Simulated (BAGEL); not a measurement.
**AlH2F (SMILES [F][AlH2]): a chain of runs**

Wanted: an optimisation with harmonic vibrations (RI-MP2/ANO-RCC-MB), then the vertical excitations (CIS/ANO-RCC-MB) of AlH2F. 

Program for the calculation: BAGEL 1.2.2.

3 further runs of the same task are left out: 3 that didn't finish.

### 1 The system as given

AlH2F has 4 atoms, charge 0, and is taken as a singlet. SMILES: `[F][AlH2]`. Geometry: a rough force-field guess. The run starts from this shape.

Bond lengths: F1–Al2 1.802 Å, Al2–H3 1.608 Å, Al2–H4 1.645 Å. Angles: F1–Al2–H3 119.5°, F1–Al2–H4 120.4°, H3–Al2–H4 120.1°.

### 2 An optimisation with harmonic vibrations at RI-MP2/ANO-RCC-MB (DKH2, density fitting with svp-jkfit, cc-pvtz-ri for correlation) (run 1)

The input, job.json:

```json
{ "bagel" : [

{
  "title" : "molecule",
  "basis" : "ano-rcc-mb.json",
  "df_basis" : "svp-jkfit",
  "angstrom" : "false",
  "dkh" : "true",
  "geometry" : [
    { "atom" : "F", "xyz" : [ -0.69447435, -0.08522665,  3.23143167 ] },
    { "atom" : "Al", "xyz" : [  0.01946418, -0.02570028, -0.09732090 ] },
    { "atom" : "H", "xyz" : [ -0.72584380, -2.40732211, -1.83095564 ] },
    { "atom" : "H", "xyz" : [  1.50573378,  2.40429855, -1.34170555 ] }
  ]
},
{
  "title" : "optimize",
  "internal" : "false",
  "maxiter" : 40,
  "method" : [
    {
      "title" : "mp2",
      "ncore" : 6,
      "aux_basis" : "cc-pvtz-ri"
    }
  ]
},
{
  "title" : "hessian",
  "method" : [
    {
      "title" : "mp2",
      "ncore" : 6,
      "aux_basis" : "cc-pvtz-ri"
    }
  ]
}

]}
```

The basis set ANO-RCC-MB is read from a file made from the Basis Set Exchange's data (not shown).

Command:

```console
BAGEL_NUM_THREADS=1 BAGEL job.json > job.out
```

Log:

```text
* using 1 threads per process

  ===============================================================
  ===============================================================

  *** Geometry ***

  { "atom" : "F", "xyz" : [     -0.694474,     -0.085227,      3.231432 ] },
  { "atom" : "Al", "xyz" : [      0.019464,     -0.025700,     -0.097321 ] },
  { "atom" : "H", "xyz" : [     -0.725844,     -2.407322,     -1.830956 ] },
  { "atom" : "H", "xyz" : [      1.505734,      2.404299,     -1.341706 ] },

  Number of auxiliary basis functions:      241

  Since a DF basis is specified, we compute 2- and 3-index integrals:
    o Being stored without compression. Storage requirement is 0.000 GB

  Number of basis functions:       16
  Number of electrons      :       24

    * METHOD: MOLECULE                             0.05

    * Use approximate Hessian for optimization

  *** RHF ***

  === Nuclear Repulsion ===
    46.2177749204

      * DIIS with orbital gradients will be used.

  === RHF iteration (ano-rcc-mb.json) ===
      0       -342.97121489          0.01955977           0.00
      1       -343.01812739          0.00474504           0.00
      2       -343.02064560          0.00128275           0.00
      3       -343.02095345          0.00027618           0.00
      4       -343.02097207          0.00006109           0.00
      5       -343.02097289          0.00000826           0.00
      6       -343.02097290          0.00000109           0.00
      7       -343.02097290          0.00000015           0.00
      8       -343.02097290          0.00000001           0.00
      9       -343.02097290          0.00000000           0.00
    * SCF iteration converged.

    * Permanent dipole moment:
           (   -0.128843,    -0.036530,     0.719594) a.u.

  === DF-MP2 calculation ===

    * freezing 6 orbitals
  Number of auxiliary basis functions:      263

  Since a DF basis is specified, we compute 2- and 3-index integrals:
    o Being stored without compression. Storage requirement is 0.001 GB

  Number of basis functions:       16
  Number of electrons      :       24

      MP2 correlation energy:   -0.0438190849

    * Permanent dipole moment: MP2 unrelaxed
           (   -0.119561,    -0.035253,     0.672768) a.u.

  === Z-vector iteration ===

      0     0.00082994168718           0.00
      1     0.00019610854170           0.00
      2     0.00003543071233           0.00
      3     0.00000395810526           0.00
      4     0.00000055705835           0.00
      5     0.00000005748969           0.00
      6     0.00000001346314           0.00
      7     0.00000000360232           0.00

    * Permanent dipole moment: MP2 relaxed
           (   -0.097524,    -0.030799,     0.560689) a.u.

  * Nuclear energy gradient

    o Atom   0
        x         -0.0042346650
        y         -0.0008621830
        z          0.0207142662
    o Atom   1
        x         -0.0011037982
        y         -0.0061914149
        z         -0.0169938988
    o Atom   2
        x          0.0035825083
        y          0.0067719949
        z          0.0009741102
    o Atom   3
        x          0.0017559549
        y          0.0002816030
        z         -0.0046944776

  === Convergence status ===

                         Maximum     Tolerance   Converged?
  * Gradient            0.020714      0.000300           No
  * Displacement        0.020696      0.001200           No
  * Energy change    -343.064792      0.000001           No

  *** Geometry optimization started ***
     iter         energy               grad rms       time

      1       -343.06479199          0.00847027        1.12
      2       -343.06549985          0.00553179        1.13
      3       -343.06605201          0.00277920        1.13
      4       -343.06613995          0.00251088        1.13
      5       -343.06661586          0.00180562        1.12
      6       -343.06665133          0.00153728        1.11
[... 26 lines of this table left out ...]
     33       -343.06687087          0.00012832        1.15
     34       -343.06687146          0.00007362        1.14

  *** Geometry ***

  { "atom" : "F", "xyz" : [     -0.677593,     -0.083839,      3.153425 ] },
  { "atom" : "Al", "xyz" : [      0.019070,     -0.026503,     -0.068103 ] },
  { "atom" : "H", "xyz" : [     -1.921741,     -1.521171,     -1.944251 ] },
  { "atom" : "H", "xyz" : [      2.554820,      1.516091,     -0.906187 ] },

    * METHOD: OPTIMIZE                            38.57

  The Hessian will be computed with central gradient differences (analytical gradients)
  Finite difference displacement (dx) is 0.00100000 bohr

  ++ Hessian ++

                         0                   1                   2                   3                   4                   5
     0        0.0215680105        0.0062985805       -0.0415837018       -0.0284842579       -0.0049092897        0.0389497928
     1        0.0062926928        0.0078303100       -0.0023587836       -0.0048988107       -0.0164665290        0.0023758796
     2       -0.0415830204       -0.0023564867        0.2048368173        0.0390341900        0.0024068603       -0.2004186804
     3       -0.0284761523       -0.0049041130        0.0390344228        0.1910151833        0.0919287072       -0.0200910905
     4       -0.0049030071       -0.0164622791        0.0024087403        0.0919252678        0.1075715840        0.0167611242
     5        0.0389477054        0.0023729898       -0.2004179178       -0.0200890869        0.0167645253        0.2878186079
[... 4 lines of this table left out ...]
    10       -0.0006071504        0.0042784878       -0.0010955446       -0.0498721122       -0.0464764792        0.0162825677
    11        0.0078564549        0.0043695773       -0.0011439653        0.0229138264        0.0135489766       -0.0268628201

                         6                   7                   8                   9                  10                  11
     0        0.0045298688       -0.0007854987       -0.0051998370        0.0023863781       -0.0006037921        0.0078337459
     1        0.0002365513        0.0043668649       -0.0043742922       -0.0016304334        0.0042693542        0.0043571962
     2        0.0031207137        0.0010451443       -0.0032852000       -0.0005718833       -0.0010955180       -0.0011329367
     3       -0.0652499554       -0.0371492947       -0.0418752487       -0.0972890756       -0.0498752994        0.0229319163
     4       -0.0376419919       -0.0446467690       -0.0327270379       -0.0493802688       -0.0464625361        0.0135571734
     5       -0.0459863408       -0.0354135902       -0.0605243258        0.0271277223        0.0162760751       -0.0268763641
[... 4 lines of this table left out ...]
    10       -0.0033461983        0.0035797043        0.0006772932        0.0538254609        0.0386182871       -0.0158643163
    11       -0.0028472896       -0.0020550780        0.0039956877       -0.0279229917       -0.0158634758        0.0240110977

  ++ Mass Weighted Hessian ++

                         0                   1                   2                   3                   4                   5
     0        0.0011352539        0.0003315321       -0.0021887999       -0.0012580937       -0.0002168337        0.0017203358
     1        0.0003312222        0.0004121562       -0.0001241569       -0.0002163708       -0.0007272942        0.0001049379
     2       -0.0021887640       -0.0001240360        0.0107817914        0.0017240635        0.0001063063       -0.0088520994
     3       -0.0012577357       -0.0002166050        0.0017240738        0.0070794767        0.0034070964       -0.0007446236
     4       -0.0002165562       -0.0007271065        0.0001063893        0.0034069689        0.0039868586        0.0006212071
     5        0.0017202436        0.0001048103       -0.0088520657       -0.0007445493        0.0006213332        0.0106672417
[... 4 lines of this table left out ...]
    10       -0.0001387460        0.0009777198       -0.0002503538       -0.0095632840       -0.0089121505        0.0031222824
    11        0.0017953567        0.0009985356       -0.0002614189        0.0043938670        0.0025980995       -0.0051511108

                         6                   7                   8                   9                  10                  11
     0        0.0010351654       -0.0001795021       -0.0011882665        0.0005453350       -0.0001379785        0.0017901672
     1        0.0000540567        0.0009979157       -0.0009996130       -0.0003725865        0.0009756326        0.0009957062
     2        0.0007131453        0.0002388363       -0.0007507337       -0.0001306867       -0.0002503477       -0.0002588986
     3       -0.0125120800       -0.0071236056       -0.0080298363       -0.0186557782       -0.0095638952        0.0043973359
     4       -0.0072180833       -0.0085612924       -0.0062756107       -0.0094689700       -0.0089094769        0.0025996713
     5       -0.0088181635       -0.0067907736       -0.0116059115        0.0052019075        0.0031210374       -0.0051537080
[... 4 lines of this table left out ...]
    10       -0.0033198388        0.0035515053        0.0006719579        0.0534014534        0.0383140733       -0.0157393459
    11       -0.0028248602       -0.0020388893        0.0039642118       -0.0277030296       -0.0157385120        0.0238219514

    (masses averaged over the natural occurance of isotopes)

  ++ Symmetrized Mass Weighted Hessian ++

                         0                   1                   2                   3                   4                   5
     0        0.0011352539        0.0003313771       -0.0021887819       -0.0012579147       -0.0002166949        0.0017202897
     1        0.0003313771        0.0004121562       -0.0001240965       -0.0002164879       -0.0007272004        0.0001048741
     2       -0.0021887819       -0.0001240965        0.0107817914        0.0017240686        0.0001063478       -0.0088520826
     3       -0.0012579147       -0.0002164879        0.0017240686        0.0070794767        0.0034070326       -0.0007445864
     4       -0.0002166949       -0.0007272004        0.0001063478        0.0034070326        0.0039868586        0.0006212701
     5        0.0017202897        0.0001048741       -0.0088520826       -0.0007445864        0.0006212701        0.0106672417
[... 4 lines of this table left out ...]
    10       -0.0001383623        0.0009766762       -0.0002503508       -0.0095635896       -0.0089108137        0.0031216599
    11        0.0017927619        0.0009971209       -0.0002601588        0.0043956015        0.0025988854       -0.0051524094

                         6                   7                   8                   9                  10                  11
     0        0.0010367914       -0.0001797889       -0.0011883634        0.0005457008       -0.0001383623        0.0017927619
     1        0.0000540003        0.0009991238       -0.0009997772       -0.0003732281        0.0009766762        0.0009971209
     2        0.0007140237        0.0002388258       -0.0007510289       -0.0001304169       -0.0002503508       -0.0002601588
     3       -0.0125135208       -0.0071231132       -0.0080298132       -0.0186563350       -0.0095635896        0.0043956015
     4       -0.0072177108       -0.0085627901       -0.0062755201       -0.0094681719       -0.0089108137        0.0025988854
     5       -0.0088197119       -0.0067913770       -0.0116057012        0.0052018999        0.0031216599       -0.0051524094
[... 4 lines of this table left out ...]
    10       -0.0033190567        0.0035512864        0.0006734961        0.0534002869        0.0383140733       -0.0157389290
    11       -0.0028219538       -0.0020365580        0.0039663659       -0.0277034815       -0.0157389290        0.0238219514

    * Projecting out translational and rotational degrees of freedom

 Mass Weighted Hessian Eigenvalues
  -0.00000  -0.00000  -0.00000   0.00000   0.00000   0.00000   0.01134   0.01315   0.01798   0.02218   0.13670   0.14289

  ++ Mass Weighted Hessian Eigenvectors ++

                         0                   1                   2                   3                   4                   5
     0        0.0074862222       -0.7201338377       -0.1572684937       -0.3288044916        0.5128246470       -0.0612929577
     1       -0.7463627142        0.0229540719       -0.1014733794        0.5363784090        0.3127872550        0.1106513076
     2       -0.0116163901       -0.1553818405       -0.6006699517       -0.0045244007       -0.1871087471       -0.0112767943
     3       -0.0055186403        0.5218569159       -0.1874198984       -0.3918429990        0.6111438879        0.0444897427
     4        0.5408790898       -0.0166024224       -0.1209280319        0.6392137340        0.3727553454       -0.0806164146
     5        0.0084498485        0.1124854958       -0.7158312901       -0.0053917349       -0.2229816112        0.0081919276
[... 4 lines of this table left out ...]
    10        0.3031210057       -0.0589663671       -0.0233728264        0.1235463760        0.0720456783        0.5500134640
    11        0.1162175481        0.2341853918       -0.1383548777       -0.0010420423       -0.0430976448       -0.0710253337

                         6                   7                   8                   9                  10                  11
     0       -0.2232120343       -0.0688684889       -0.1521680538        0.0635029570       -0.0022911154       -0.0001479356
     1       -0.1517532277        0.1054329252       -0.0127672087        0.0054230874       -0.0001483850       -0.0000947637
     2       -0.0530487920       -0.0130019531        0.7001845406       -0.2939330319        0.0110249477        0.0002001405
     3        0.2619287336        0.1947830823        0.0995073220       -0.0952178637        0.0228900190        0.1935260927
     4        0.1780037915       -0.2992785433        0.0085009394       -0.0081075176       -0.0014091721        0.1308351993
     5        0.0613451867        0.0369823354       -0.4570856951        0.4383302483       -0.1310487243        0.0409727658
[... 4 lines of this table left out ...]
    10       -0.1196426815        0.5446226979       -0.0607292197       -0.1620538844       -0.3396929277       -0.3533499655
    11       -0.6244823102       -0.0674315385       -0.3618253544       -0.5544706334        0.1893015482        0.1920677121

    * Vibrational frequencies, IR intensities, and corresponding cartesian eigenvectors

                                    0                   1                   2                   3                   4                   5
      Freq (cm-1)               -8.81                0.00                0.00                0.00                0.00                8.38

 IR Int. (km/mol)                2.50                0.00                0.00                0.00                0.00                0.09
     Rel. IR Int.                1.05                0.00                0.00                0.00                0.00                0.04

                0             0.00172            -0.16522            -0.03608            -0.07544             0.11765            -0.01406
[... 9 lines of this table left out ...]
               10             0.30192            -0.05873            -0.02328             0.12306             0.07176             0.54784
               11             0.11576             0.23326            -0.13781            -0.00104            -0.04293            -0.07075

                                    6                   7                   8                   9                  10                  11
      Freq (cm-1)              547.47              589.49              689.32              765.62             1900.61             1943.12

 IR Int. (km/mol)              104.31              237.98                0.47              214.10                0.38                0.56
     Rel. IR Int.               43.83              100.00                0.20               89.97                0.16                0.23

                0            -0.05121            -0.01580            -0.03491             0.01457            -0.00053            -0.00003
[... 9 lines of this table left out ...]
               10            -0.11917             0.54247            -0.06049            -0.16141            -0.33835            -0.35196
               11            -0.62202            -0.06717            -0.36040            -0.55228             0.18855             0.19131

    * METHOD: HESSIAN                             27.50

  ===============================================================
```

It took 66 s on 1 thread of Arm Neoverse V1, shared host.

(Continued in part 2 of 2.)
